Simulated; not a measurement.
# SF−: energies up the ladder, part 2 of 2

Aim: energies up the ladder, for SF−, with the cost of each level. Charge -1.

Gaussian bases.

## Step 8: Single point, wB97M-V/def2-TZVPPD

Input file input.yaml:

```yaml
crystal:
  periodic: [false, false, false]
  atoms:
    - { symbol: F, position_ang: [0.0, 0.0, -0.04160311] }
    - { symbol: S, position_ang: [0.0, 0.0, 1.66780311] }
total_charge: -1
basis:
  gaussian: { orbitals: def2-TZVPPD.json }
hamiltonian:
  xc: { name: wB97M-V }
```

Command:

```
$ dft run input.yaml --threads 2 --pin off --max-ram 5120MiB --backend cpu --events-out ev --progress --plain --runs-dir out
```

The program printed, cut to the lines that bear on the results:

```text
Warning: RAYON_NUM_THREADS=2 ignored (pool sized by the plan → 2); use --threads N
[...]
Functional definition: wB97M-V
[...]
  gx(w, u) = 1 - cx + cx01*u + cx10*w
  gss(w, u) = css00 + css04*u^4 + css10*w + css20*w^2 + css43*w^4*u^3
  gos(w, u) = cos00 + cos10*w + (cos20 + cos21*u)*w^2 + (cos60 + cos61*u)*w^6
[...]
      + integral(e_c_pw_mod_opposite_spin*gos(b97_w_opposite, b97_u_opposite)) + vv10(b, c)
515 factors; their error is unknown
113 factors; integrals over basis functions are off by at most 1.3e-4 eV
[...]
mean field -13552.91854443 eV, -498.0605700096 hartree, gradient 9.3e-6 eV, S^2 0.000000; 0 other end points of the search recorded, 0 dependent functions left out
reference -13552.91859125 eV, -498.0605717304 hartree; 13, 13 occupied and 78, 78 virtual orbitals, 515 factors
Total energy: -13552.91859125 eV, -498.0605717304 hartree
```

Run time: 4 s. Hardware: 2 threads of Intel Xeon at 2.50GHz (Skylake/Cascade Lake), shared host; peak memory 0.16 GiB.

## Step 9: Single point, B2PLYP/def2-TZVPPD

Edit input.yaml of step 8 so:

```diff
@@ -9,2 +9,2 @@
 hamiltonian:
-  xc: { name: wB97M-V }
+  xc: { name: B2PLYP }
```

Command:

```
$ dft run input.yaml --threads 2 --pin off --max-ram 5120MiB --backend cpu --events-out ev --progress --plain --runs-dir out
```

The program printed, cut to the lines that bear on the results:

```text
Warning: RAYON_NUM_THREADS=2 ignored (pool sized by the plan → 2); use --threads N
[...]
Functional definition: B2PLYP
[...]
560 factors; integrals over basis functions are off by at most 1.2e-3 eV
[...]
mean field -13545.36017188 eV, -497.7828049417 hartree, gradient 9.6e-6 eV, S^2 0.000000; 0 other end points of the search recorded, 0 dependent functions left out
6 core orbitals not correlated: weight in the atoms' cores, before any rotation towards them, 1.000 or more for the frozen orbitals, at most 0.000 for the correlated occupied ones
reference -13545.36028948 eV, -497.7828092634 hartree; 7, 7 occupied and 78, 78 virtual orbitals, 560 factors
second order -14.35510853 eV of doubles, -0.00000000 eV of singles
Total energy: -13549.23616878 eV, -497.9252452005 hartree
```

It took 3.6 s on 2 threads of Intel Xeon at 2.50GHz (Skylake/Cascade Lake), shared host; peak memory 0.12 GiB.

## Step 10: Single point, LDA/def2-TZVPPD

Edit input.yaml of step 9 so:

```diff
@@ -9,2 +9,2 @@
 hamiltonian:
-  xc: { name: B2PLYP }
+  xc: lda
```

Command:

```
$ dft run input.yaml --threads 2 --pin off --max-ram 5120MiB --backend cpu --events-out ev --progress --plain --runs-dir out
```

The program printed:

```text
Warning: RAYON_NUM_THREADS=2 ignored (pool sized by the plan → 2); use --threads N
Engine: dft, x86_64-unknown-linux-gnu
Functional definition: SPW92
  exchange = slater_x
  correlation = pw_c
515 factors; their error is unknown
mean field evaluation 1: about -13482.9908 eV, gradient 9.9e1 eV
mean field evaluation 2: about -13445.1424 eV, gradient 1.9e2 eV
mean field evaluation 4: about -13499.3996 eV, gradient 1.1e1 eV
mean field evaluation 8: about -13499.6436 eV, gradient 2.7e-2 eV
mean field -13499.63301685 eV, -496.1023629894 hartree, gradient 1.1e-5 eV, S^2 0.000000; 0 other end points of the search recorded, 0 dependent functions left out
reference -13499.63305155 eV, -496.1023642646 hartree; 13, 13 occupied and 78, 78 virtual orbitals, 515 factors
Total energy: -13499.63305155 eV, -496.1023642646 hartree
```

It took 1.2 s on 2 threads of Intel Xeon at 2.50GHz (Skylake/Cascade Lake), shared host; peak memory 0.097 GiB.

## Step 11: Single point, PBE0-D4/def2-SVPD

Edit input.yaml of step 10 so:

```diff
@@ -7,4 +7,5 @@
 basis:
-  gaussian: { orbitals: def2-TZVPPD.json }
+  gaussian: { orbitals: def2-SVPD }
 hamiltonian:
-  xc: lda
+  xc: pbe0
+  dispersion: d4
```

Command:

```
$ dft run input.yaml --threads 2 --pin off --max-ram 5120MiB --backend cpu --events-out ev --progress --plain --runs-dir out
```

The program printed:

```text
Warning: RAYON_NUM_THREADS=2 ignored (pool sized by the plan → 2); use --threads N
Engine: dft, x86_64-unknown-linux-gnu
Functional definition: PBE0
  parameter a = 0.25
  parameter kappa = 0.804
  parameter beta = 0.06672455060314922
  exchange = (1 - a)*pbe_x(kappa = kappa, mu = beta*pi^2/3) + a*exact_x
  correlation = pbe_c(beta = beta)
460 factors; their error is unknown
mean field evaluation 1: about -13533.4584 eV, gradient 6.2e1 eV
mean field evaluation 2: about -13524.5677 eV, gradient 9.6e1 eV
mean field evaluation 4: about -13540.7085 eV, gradient 3.0e0 eV
mean field evaluation 8: about -13540.8375 eV, gradient 1.7e-2 eV
mean field -13540.83753760 eV, -497.6166011974 hartree, gradient 2.4e-5 eV, S^2 0.000000; 0 other end points of the search recorded, 0 dependent functions left out
reference -13540.83756091 eV, -497.6166020540 hartree; 13, 13 occupied and 37, 37 virtual orbitals, 460 factors
Total energy: -13540.85231188 eV, -497.6171441423 hartree
```

Run time: 1.6 s. Hardware: 2 threads of Intel Xeon at 2.50GHz (Skylake/Cascade Lake), shared host; peak memory 0.094 GiB.

## Step 12: Single point, PBE-D4/def2-SVPD

Edit input.yaml of step 11 so:

```diff
@@ -9,3 +9,3 @@
 hamiltonian:
-  xc: pbe0
+  xc: pbe
   dispersion: d4
```

Command:

```
$ dft run input.yaml --threads 2 --pin off --max-ram 5120MiB --backend cpu --events-out ev --progress --plain --runs-dir out
```

The program printed:

```text
Warning: RAYON_NUM_THREADS=2 ignored (pool sized by the plan → 2); use --threads N
Engine: dft, x86_64-unknown-linux-gnu
Functional definition: PBE
  parameter kappa = 0.804
  parameter beta = 0.06672455060314922
  exchange = pbe_x(kappa = kappa, mu = beta*pi^2/3)
  correlation = pbe_c(beta = beta)
455 factors; their error is unknown
mean field evaluation 1: about -13526.6449 eV, gradient 8.6e1 eV
mean field evaluation 2: about -13497.9165 eV, gradient 1.5e2 eV
mean field evaluation 4: about -13540.0268 eV, gradient 7.0e0 eV
mean field evaluation 8: about -13540.1849 eV, gradient 7.0e-2 eV
mean field -13540.18487227 eV, -497.5926161890 hartree, gradient 2.4e-5 eV, S^2 0.000000; 0 other end points of the search recorded, 0 dependent functions left out
reference -13540.18490274 eV, -497.5926173086 hartree; 13, 13 occupied and 37, 37 virtual orbitals, 455 factors
Total energy: -13540.20298956 eV, -497.5932819872 hartree
```

Wall time 1.1 s (2 threads of Intel Xeon at 2.50GHz (Skylake/Cascade Lake), shared host); peak memory 0.085 GiB.

## Step 13: Single point, CCSD(T)/def2-TZVPPD

Edit input.yaml of step 12 so:

```diff
@@ -7,5 +7,4 @@
 basis:
-  gaussian: { orbitals: def2-SVPD }
-hamiltonian:
-  xc: pbe
-  dispersion: d4
+  gaussian: { orbitals: def2-TZVPPD.json }
+correlation:
+  method: ccsd_t
```

Command:

```
$ dft run input.yaml --threads 2 --pin off --max-ram 5120MiB --backend cpu --events-out ev --progress --plain --runs-dir out
```

The program printed, cut to the lines that bear on the results:

```text
Warning: RAYON_NUM_THREADS=2 ignored (pool sized by the plan → 2); use --threads N
[...]
Functional definition: HF
[...]
560 factors; integrals over basis functions are off by at most 1.2e-3 eV
[...]
mean field -13524.39733006 eV, -497.0124347138 hartree, gradient 3.0e-6 eV, S^2 0.000000; 0 other end points of the search recorded, 0 dependent functions left out
6 core orbitals not correlated: weight in the atoms' cores, before any rotation towards them, 1.000 or more for the frozen orbitals, at most 0.000 for the correlated occupied ones
reference -13524.39733006 eV, -497.0124347138 hartree; 7, 7 occupied and 78, 78 virtual orbitals, 560 factors
second order -11.81051294 eV of doubles, -0.00000000 eV of singles
cycle   1  -11.87685883 eV  change   -6.6e-2 eV  update   8.9e-2
[...]
cycle  11  -12.25894371 eV  change    1.2e-5 eV  update   3.5e-6
perturbative correction -0.48042351 eV, -0.0176552383 hartree
Total energy: -13537.13669728 eV, -497.4805978241 hartree
```

It took 5.2 s on 2 threads of Intel Xeon at 2.50GHz (Skylake/Cascade Lake), shared host; peak memory 0.22 GiB.

## Step 14: Single point, CCSD(T)/def2-QZVPPD

Edit input.yaml of step 13 so:

```diff
@@ -7,3 +7,3 @@
 basis:
-  gaussian: { orbitals: def2-TZVPPD.json }
+  gaussian: { orbitals: def2-QZVPPD.json }
 correlation:
```

Command:

```
$ dft run input.yaml --threads 2 --pin off --max-ram 5120MiB --backend cpu --events-out ev --progress --plain --runs-dir out
```

The program printed, cut to the lines that bear on the results:

```text
Warning: RAYON_NUM_THREADS=2 ignored (pool sized by the plan → 2); use --threads N
[...]
Functional definition: HF
[...]
872 factors; integrals over basis functions are off by at most 1.3e-3 eV
[...]
mean field -13524.80023741 eV, -497.0272412860 hartree, gradient 1.9e-6 eV, S^2 0.000000; 0 other end points of the search recorded, 0 dependent functions left out
6 core orbitals not correlated: weight in the atoms' cores, before any rotation towards them, 1.000 or more for the frozen orbitals, at most 0.000 for the correlated occupied ones
reference -13524.80023741 eV, -497.0272412860 hartree; 7, 7 occupied and 132, 132 virtual orbitals, 872 factors
second order -12.88577321 eV of doubles, -0.00000000 eV of singles
cycle   1  -12.84236985 eV  change    4.3e-2 eV  update   8.6e-2
[...]
cycle  11  -13.22230538 eV  change    1.6e-5 eV  update   4.6e-6
perturbative correction -0.55564718 eV, -0.0204196573 hartree
Total energy: -13538.57818997 eV, -497.5335717035 hartree
```

Run time: 14 s. Hardware: 2 threads of Intel Xeon at 2.50GHz (Skylake/Cascade Lake), shared host; peak memory 0.56 GiB.

## Step 15: Extrapolation to the basis-set limit

CCSD(T)/CBS estimate, frozen core: CCSD(T) correlation extrapolated, from def2-TZVPPD and def2-QZVPPD: mean field -13524.8557 eV, total -13539.4030 eV. The exponents are 7.88 (mean field) and 2.97 (correlation).

## Step 16: Geometries side by side

| level | F1–S2 (Å) | rotational constants (MHz) | highest frequency (cm⁻¹) | CPU time |
| --- | --- | --- | --- | --- |
| PBE0-D4/def2-TZVPPD | 1.7094 | 14513 | 664 | 15 s |

Constants are for the commonest isotopes at the equilibrium geometry; times are CPU times of the relaxations.

## Step 17: Total energies

```
                level  energy (eV)  CPU time
   PBE-D4/def2-TZVPPD  -13546.9918     1.5 s
r2SCAN-D4/def2-TZVPPD  -13552.0784       3 s
 B3LYP-D4/def2-TZVPPD  -13554.6897     2.1 s
  wB97M-V/def2-TZVPPD  -13552.9186     5.3 s
   B2PLYP/def2-TZVPPD  -13549.2362     3.7 s
      LDA/def2-TZVPPD  -13499.6331     1.1 s
    PBE0-D4/def2-SVPD  -13540.8523     1.1 s
     PBE-D4/def2-SVPD  -13540.2030    0.95 s
  CCSD(T)/def2-TZVPPD  -13537.1367     5.9 s
  CCSD(T)/def2-QZVPPD  -13538.5782      20 s
          CCSD(T)/CBS  -13539.4030         -
```

## Step 18: What came out

The summary covers parts 1 to 2.

| quantity | value |
| --- | --- |
| F1–S2 at PBE0-D4/def2-TZVPPD | 1.709 Å |
| frequencies at PBE0-D4/def2-TZVPPD | 664 cm⁻¹ |
| energy at CCSD(T)/CBS | -13539.403 eV |

**Reading.** No mode is imaginary, so the geometry is a minimum. These totals serve in differences with atoms or fragments at the same level; alone they don't rank the methods.
